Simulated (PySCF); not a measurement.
Computed with PySCF, delta-SCF UKS SCAN, pcX-2 on the ionised atom, pcseg-1 elsewhere, spin-free X2C. Geometries: PBE0-D3(BJ)/def2-SVP; isolated species, one conformer each. Values against the vacuum level.

(1) Order these sites by rising C 1s binding energy.
A. C1 in `[cH:1]1[cH:2][cH:3][n:4][n:5][cH:6]1`
B. C4 in `[cH:1]1[cH:2][n:3][cH:4][n:5][cH:6]1`
C. C8 in `[CH2:1]=[CH:2][C:3](=[CH2:4])[CH2:5][NH:6][C:7]([CH3:8])=[S:9]`
D. Carbon in `C[NH][Ga]([Cl])[Br]`

(2) Order these sites by rising N 1s binding energy.
A. Nitrogen in `[Ga]([Cl])([Br])[NH]C`
B. Nitrogen in `C=CC(=C)CNC(C)=S`
C. Nitrogen in `C1=CN=CN=C1`
D. Nitrogen in `CN[SiH2]P`

Answers

(1) C (291.09 eV), A (291.49 eV), D (291.90 eV), B (292.45 eV).

From the lowest up, the atoms are bonded to: C and 3 H (291.09); 2 C (aromatic in the SMILES) and H (291.49); N and 3 H (291.90); 2 N (aromatic in the SMILES) and H (292.45).

(2) D (404.46 eV), A (404.78 eV), C (405.13 eV), B (405.90 eV).

From the lowest up, the atoms are bonded to: C, H and Si (404.46); C, H and Ga (404.78); 2 C (aromatic in the SMILES) (405.13); 2 C and H (405.90).

Timing: 5 timed runs behind this (inputs of 9 to 20 atoms) took 14 s to 4.6 min of wall time each (median 30 s), on one thread of Intel Xeon 6975P-C (where recorded). Some hosts were shared, so the times are rough.
